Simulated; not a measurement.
**SiH4O (built from SMILES O[SiH3]): search for a transition state**

Is there a first-order saddle for this 1,1-elimination, which should form O2–H3 and break Si1–O2, Si1–H3, and which two structures does it connect?

Program: an electronic-structure code, Gaussian basis. Level of theory: PBE0-D4, def2-SVP first, then def2-TZVP. These are calculated values, not measurements.

90 further runs of the same task are left out: 90 set aside as unsound or not needed.

### Step 1. The system as given

The guess: 6 atoms, charge 0, spin multiplicity 1.

Atoms are counted from 1 here; the program's logs count them from 0.

Bond lengths: Si1–H4 1.469 Å, Si1–H5 1.462 Å, O2–H6 0.961 Å. Angles: H4–Si1–H5 104.0°.

As a file:

```xyz
6
H4OSi
Si   -0.94190    0.14350   -0.02400
O     1.03460   -0.34900   -0.39220
H     0.15120   -1.25020   -0.61570
H    -0.88510    0.46880    1.40750
H    -1.04690    1.44620   -0.67910
H     1.68810   -0.45930    0.30350
```

Distances that are to change: O2–H3 1.28 Å, Si1–O2 2.07 Å, Si1–H3 1.87 Å.

### Step 2. Relaxing the guess with the reacting distances held

hold/in.yaml reads:

```yaml
crystal:
  periodic: [false, false, false]
  atoms:
    - {symbol: Si, position_ang: [-0.941900, 0.143500, -0.024000]}
    - {symbol: O, position_ang: [1.034600, -0.349000, -0.392200]}
    - {symbol: H, position_ang: [0.151200, -1.250200, -0.615700]}
    - {symbol: H, position_ang: [-0.885100, 0.468800, 1.407500]}
    - {symbol: H, position_ang: [-1.046900, 1.446200, -0.679100]}
    - {symbol: H, position_ang: [1.688100, -0.459300, 0.303500]}
basis:
  gaussian: {orbitals: def2-SVP}
hamiltonian: {xc: pbe0, dispersion: d4}
relax: {f_tol: 0.08, max_steps: 120, escape_saddle: false, constraints: [{distance: [1, 2]}, {distance: [0, 1]}, {distance: [0, 2]}]}
```

On the command line:

```bash
> dft run in.yaml --threads 2 --pin off --events-out ev --progress --plain --max-ram 4352MiB
```

The runs that follow: Force constants to start from; Saddle search in the small basis; Saddle search in triple zeta; Vibrations at the point found; Relaxing after a step of 0.30 Å one way along the mode; Relaxing after a step of 0.30 Å the other way along the mode.

**Question.** What will these runs give? Wanted: imaginary mode; barrier from the start side; barrier from the end side; energy of the step; pairs that change; zero-point energy at the saddle.

**Answer**, as computed:

| quantity | value |
| --- | --- |
| imaginary mode | 1525i cm⁻¹ |
| barrier from the start side | 328.9 kJ/mol |
| barrier from the end side | 85.8 kJ/mol |
| energy of the step | +243.1 kJ/mol |
| pairs that change | O2–H3 formed, Si1–O2 loosened, Si1–H3 broken |
| zero-point energy at the saddle | 0.941 eV |

What this shows: One imaginary mode, 1525i cm⁻¹, makes this a first-order saddle. Going downhill both ways gives the intended start and end. A bond meant to break is only loosened at the end: the products stay bound as an adduct. At PBE0-D4/def2-TZVP the electronic barrier is 328.9 kJ/mol, about 133 kT at 298 K, and the step runs 243.1 kJ/mol uphill. The barrier is thin enough for tunnelling; the leading (Wigner) term alone is a factor of 3.3 at 298 K. A step off the saddle overshot and began above it in energy, so the link to its end is likely but not proven.

Timing: 98 of the runs behind this (inputs of 3 to 6 atoms) took 0.25 to 24 s of wall time each (median 1.1 s), on 2 threads of Arm Neoverse V1. Of these: PBE0-D4/def2-TZVP relaxation (2 runs, 3 atoms), 1.1 to 1.4 s each; PBE0-D4/def2-TZVP (2 runs, 6 atoms), 8 to 11 s each; PBE0-D4/def2-SVP (2 runs, 6 atoms), 4.7 to 15 s each; PBE0-D4/def2-TZVP vibrational analysis (5 runs, 3 to 6 atoms), 1.1 to 24 s each. Each time covers all that its run computed. The hosts were shared, and the program was a development build.
